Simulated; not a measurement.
**Surface energy of the (11-20) face of hcp Be at several levels of theory**

No measured value is used here.

```csv
level (code),value (J/m²)
LDA,2.38
PBE,___
PBEsol,2.28
```

Question: Fill in the missing entries.

Answer: 
- PBE, value (J/m²): 2.11

Computed faces are unreconstructed. Each level is taken at its own relaxed cell. The program's density-functional and Hartree–Fock values are scalar-relativistic unless marked +SOC, with PAW data made under PBE.
